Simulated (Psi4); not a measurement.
# SiN2H4 (Si(NH2)2): MP2/CBS (density fitting, density fitting for correlation, extrapolation mp2/aug-cc-pv[dt]z)

What is the energy change on altering one bond length of SiN2H4 (Si(NH2)2) at MP2/CBS (density fitting, density fitting for correlation, extrapolation mp2/aug-cc-pv[dt]z)? 

The results are computed with Psi4 1.11.

2 further runs of the same task are left out: 2 set aside as unsound or not needed.

### Step 1. The molecule

SiN2H4: 7 atoms, total charge 0, spin state singlet. As SMILES, `N[Si]N`. The shape is that of a GFN2-xTB optimisation. This is one conformer, not always the lowest.

Bond lengths: Si1–N2 1.717 Å, Si1–N5 1.717 Å, N2–H3 1.004 Å, N2–H4 1.012 Å, N5–H6 1.005 Å, N5–H7 1.012 Å. Angles: N2–Si1–N5 98.7°, Si1–N2–H3 122.8°, Si1–N2–H4 125.0°, Si1–N5–H6 122.9°, Si1–N5–H7 125.1°, H3–N2–H4 112.1°, H6–N5–H7 112.0°.

### Step 2. The energy at MP2/CBS (density fitting, density fitting for correlation, extrapolation mp2/aug-cc-pv[dt]z)

Contents of job.in:

```
memory 1.6 GB

molecule {
  0 1
  Si     0.009630     0.880650    -0.762080
  N      1.303790     0.016250    -0.035980
  H      2.268610     0.210470    -0.236220
  H      1.196400    -0.748430     0.617520
  N     -1.302450     0.053850    -0.024690
  H     -2.263120     0.292130    -0.197200
  H     -1.212860    -0.704930     0.638650
  units angstrom
}

set scf_type df
set freeze_core true

e, wfn = energy('mp2/aug-cc-pv[dt]z', return_wfn=True)
```

Command:

```bash
$ psi4 -n 1 job.in job.out
```

job.out:

```text
[...]
  Running in c1 symmetry.
[...]
  Nuclear repulsion =  103.309387026185647
[...]
  Multiplicity = 1
[...]
  Nalpha       = 16
  Nbeta        = 16
[...]
    Number of basis functions: 234
[...]
   @DF-RHF iter   1:  -400.06370219783423   -7.26464e-01   2.82915e-03 ADIIS/DIIS
[...]
   @DF-RHF iter  11:  -400.20918161257561   -3.69482e-12   4.94813e-09 DIIS
[...]
    Orbital Energies [Eh]
    ---------------------
    Doubly Occupied:
       1A    -68.785433     2A    -15.549243     3A    -15.549171
       4A     -6.128080     5A     -4.231820     6A     -4.231089
       7A     -4.230090     8A     -1.156717     9A     -1.120224
      10A     -0.702960    11A     -0.676677    12A     -0.646644
      13A     -0.565988    14A     -0.450561    15A     -0.392809
      16A     -0.326285
[...]
  @DF-RHF Final Energy:  -400.20918161257561
   => Energetics <=
    Nuclear Repulsion Energy =            103.3093870261856466
    One-Electron Energy =                -757.5495535981945068
    Two-Electron Energy =                 254.0309849594333116
    Total Energy =                       -400.2091816125755486
[...]
 Multipole Moments:
 ------------------------------------------------------------------------------------
     Multipole            Electronic (a.u.)      Nuclear  (a.u.)        Total (a.u.)
 ------------------------------------------------------------------------------------
 L = 1.  Multiply by 2.5417464519 to convert [e a0] to [Debye]
 Dipole X            :          0.0197376           -0.0274675           -0.0077299
 Dipole Y            :          1.7503771           -2.4197960           -0.6694190
 Dipole Z            :         -1.5149286            2.0940035            0.5790749
 Magnitude           :                                                    0.8851606
[...]
```

Wall time 7.5 s (1 thread of INTEL XEON PLATINUM 8581C at 2.30GHz (Emerald Rapids), shared host); peak memory 0.56 GiB.

### Step 3. The distorted shape, same level

Contents of h4n2si.inp:

```
memory 1600 MB

molecule {
  0 1
  Si
  N 1 1.717341
  H 2 1.004338 1 122.84033
  H 2 1.011598 3 112.14543 1 178.81694
  N 1 1.717235 2 98.7365 3 179.17933
  H 5 1.004701 1 122.86504 2 179.10191
  H 5 1.2142 6 112.02935 1 178.82085
}

set {
  scf_type    df
  freeze_core true
}

energy_value, wavefunction = energy("mp2/aug-cc-pv[dt]z", return_wfn=True)
```

Command:

```bash
$ psi4 -i h4n2si.inp -o h4n2si.out -n 1
```

h4n2si.out:

```text
[...]
  Running in c1 symmetry.
[...]
  Nuclear repulsion =  102.441813722196002
[...]
  Multiplicity = 1
[...]
  Nalpha       = 16
  Nbeta        = 16
[...]
    Number of basis functions: 234
[...]
   @DF-RHF iter   1:  -400.03009632795619   -8.04008e-01   2.80951e-03 DIIS/ADIIS
[...]
   @DF-RHF iter  12:  -400.18150520120599   -3.01270e-12   1.92912e-09 DIIS
[...]
    Orbital Energies [Eh]
    ---------------------
    Doubly Occupied:
       1A    -68.786702     2A    -15.566651     3A    -15.548819
       4A     -6.129227     5A     -4.232963     6A     -4.232209
       7A     -4.231213     8A     -1.147875     9A     -1.102405
      10A     -0.701147    11A     -0.666284    12A     -0.602516
      13A     -0.563479    14A     -0.449101    15A     -0.391142
      16A     -0.326534
[...]
  @DF-RHF Final Energy:  -400.18150520120599
   => Energetics <=
    Nuclear Repulsion Energy =            102.4418137221960023
    One-Electron Energy =                -755.8901055098524466
    Two-Electron Energy =                 253.2667865864504506
    Total Energy =                       -400.1815052012059937
[...]
 Multipole Moments:
 ------------------------------------------------------------------------------------
     Multipole            Electronic (a.u.)      Nuclear  (a.u.)        Total (a.u.)
 ------------------------------------------------------------------------------------
 L = 1.  Multiply by 2.5417464519 to convert [e a0] to [Debye]
 Dipole X            :          0.0262973           -0.0354590           -0.0091618
 Dipole Y            :         -1.9066151            2.5520251            0.6454099
 Dipole Z            :         -1.6184947            2.2102523            0.5917576
 Magnitude           :                                                    0.8756797
[...]
```

Run time: 7.5 s. Hardware: 1 thread of INTEL XEON PLATINUM 8581C at 2.30GHz (Emerald Rapids), shared host; peak memory 0.56 GiB.

### Step 4. Results

Level: MP2/CBS (density fitting, density fitting for correlation, extrapolation mp2/aug-cc-pv[dt]z).

| quantity | value |
| --- | --- |
| first shape: total energy | -400.84392 Eh |
| first shape: correlation energy | -585.4 mEh |
| distorted shape: total energy | -400.82064 Eh |
| distorted shape: correlation energy | -590.9 mEh |
| energy change with the N5–H7 bond stretched from 1.012 to 1.214 Å | 0.633 eV |

In words: With the N5–H7 bond stretched from 1.012 to 1.214 Å the energy rises by 0.63 eV (61.1 kJ/mol). The first shape isn't relaxed at this level, so the change isn't measured from a minimum.
